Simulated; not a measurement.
# AlH3: single point in a Gaussian basis in Python

Aim: a single point in a Gaussian basis, for AlH3, run from a script.

Program: an electronic-structure code, driven from Python. Level of theory: RPA/pcseg-2. These are calculated values, not measurements.

**1. The system**

Bond lengths: Al1–H2 1.586 Å, Al1–H3 1.642 Å, Al1–H4 1.628 Å. Angles: H2–Al1–H3 119.6°, H2–Al1–H4 119.0°, H3–Al1–H4 120.9°.

No structure file is read: the coordinates are typed or built in the script.

**2. The script**

The input, energy_alh3.py:

```python
"""Single point of AlH3 in a Gaussian basis."""

import dft

config = {
    "basis_set": "pcseg-2",
    "method": "RPA",
}


def main() -> None:
    geometry_ang = [
        ("Al", (0.0439, -0.056, 0.0094)),
        ("H", (0.6309, 0.6899, 1.2802)),
        ("H", (-1.3943, -0.8404, 0.1215)),
        ("H", (0.775, 0.1462, -1.4314)),
    ]
    molecule = dft.Crystal.molecule()
    for symbol, xyz in geometry_ang:
        molecule = molecule.atom(symbol, xyz)

    calculation = (
        molecule.calculation()
        .basis(gaussian=config["basis_set"])
        .correlation(config["method"])
    )
    rep = calculation.session().plan(threads=1).execute().report

    print(f"E = {rep['free_energy_ev']:.6f} eV = {rep['free_energy_ev'] / 27.211386246:.7f} Ha")
    print("converged:", rep["converged"], " doubts:", rep["published_state_doubts"] or "none")

    print("correlation energy", round(rep["free_energy_ev"] - rep["reference_energy_ev"], 5), "eV")
    cluster = rep["correlation"].get("coupled_cluster")
    if cluster:
        print("cycles", cluster["cycles"], " T1 diagnostic", round(cluster["t1_diagnostic"], 4), " largest double", round(cluster["largest_double"], 4))


if __name__ == "__main__":
    main()
```

**3. The run**

Started as:

```
> python energy_alh3.py
```

Log:

```text
E = -6633.684872 eV = -243.7834226 Ha
converged: True  doubts: none
correlation energy -4.01046 eV
```

Run time: 0.6 s. Hardware: 1 thread of Arm Neoverse V2, shared host; peak memory 0.15 GiB.

**4. What the engine kept of the run**

From the engine's report, whether the script printed it or not:

```csv
item,value
SCF cycles in all,10
orbitals (without the frozen core),71
total energy (eV),-6633.68487
```

**5. The command-line twin**

The engine's input of that run, saved to a file, gives the whole log.

The input, input.yaml:

```yaml
crystal:
  periodic: [false, false, false]
  atoms:
    - { symbol: Al, position_ang: [0.0439, -0.056, 0.0094] }
    - { symbol: H, position_ang: [0.6309, 0.6899, 1.2802] }
    - { symbol: H, position_ang: [-1.3943, -0.8404, 0.1215] }
    - { symbol: H, position_ang: [0.775, 0.1462, -1.4314] }
basis:
  gaussian: { orbitals: pcseg-2 }
correlation:
  method: rpa
```

Started as:

```
> dft run input.yaml --threads 1 --pin off --max-ram 4096MiB --backend cpu --events-out ev --progress --plain --runs-dir out
```

Log:

```text
Warning: RAYON_NUM_THREADS=1 ignored (pool sized by the plan → 1); use --threads N
Engine: dft, aarch64-unknown-linux-gnu
Functional definition: HF
  exchange = exact_x
  correlation = 0
451 factors; integrals over basis functions are off by at most 1.1e-3 eV
mean field evaluation 1: about -6629.2171 eV, gradient 8.9e0 eV
mean field evaluation 2: about -6629.2213 eV, gradient 8.9e0 eV
mean field evaluation 4: about -6629.6745 eV, gradient 2.9e-1 eV
mean field evaluation 8: about -6629.6744 eV, gradient 4.0e-4 eV
mean field -6629.67441290 eV, -243.6360409195 hartree, gradient 2.7e-6 eV, S^2 0.000000; 0 other end points of the search recorded, 0 dependent functions left out
5 core orbitals not correlated: weight in the atoms' cores, before any rotation towards them, 1.000 or more for the frozen orbitals, at most 0.000 for the correlated occupied ones
reference -6629.67441290 eV, -243.6360409195 hartree; 3, 3 occupied and 68, 68 virtual orbitals, 451 factors
Total energy: -6633.68487151 eV, -243.7834225550 hartree
```

Wall time 0.3 s (1 thread of Arm Neoverse V2, shared host); peak memory 0.09 GiB.

Script and command line differ by 0.000 meV in the energy.

**6. What came out**

| quantity | value |
| --- | --- |
| total energy | -6633.6849 eV |

The run converged in 10 cycles with 71 orbitals. Caveats:
- The settings weren't tested for convergence.
- The geometry is a force-field or estimated start, not a minimum of this method, and the basis set is short of its limit.
- Inner cores stay frozen, so this is valence correlation.
